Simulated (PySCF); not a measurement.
Gas-phase reaction: 2 AlCH3 + 3 CH2CF2 = 2 AlF3 + 2 C4H6 (cyclic)

Method: PySCF energies plus ideal-gas RRHO corrections (1 bar). † marks an energy on the PBE0/def2-TZVP geometry and frequencies. MP2 freezes the core. All species are closed-shell singlets. B3LYP is the form with VWN-RPA correlation. AlCH3: computed as isolated molecules; such fragments, hydroxides, amides, oligomers or adducts are transient or little studied in the gas. MP2 isn't extrapolated to the basis-set limit; its ΔH°(298 K) is -1392.7 kJ in def2-SVP and -1464.4 kJ in def2-TZVPP. The harmonic model lacks anharmonicity and excited electronic states, which grow with temperature; levels with a mode under 35 cm⁻¹ are left out.

```csv
level,"ΔE electronic, kJ","ΔH°(298 K), kJ","ΔS°(298 K), J/K","ΔG°(1400 K), kJ"
B3LYP/def2-TZVP†,-1310,-1287,-196,-1004
BLYP/def2-TZVP†,-1264,-1241,-196,-959
HF/def2-TZVP†,-1348,-1324,-196,-1042
M06-2X/def2-TZVP†,-1339,-1315,-196,-1033
MP2/def2-SVP†,-1416,-1393,-196,-1110
LDA/def2-TZVP†,-1274,-1251,-196,-968
ωB97M-V/def2-TZVP†,-1336,-1313,-196,-1031
ωB97X-V/def2-TZVP†,-1363,-1340,-196,-1057
```
ΔH° is lowest at MP2/def2-SVP† and highest at BLYP/def2-TZVP†. No reference value is set beside these.
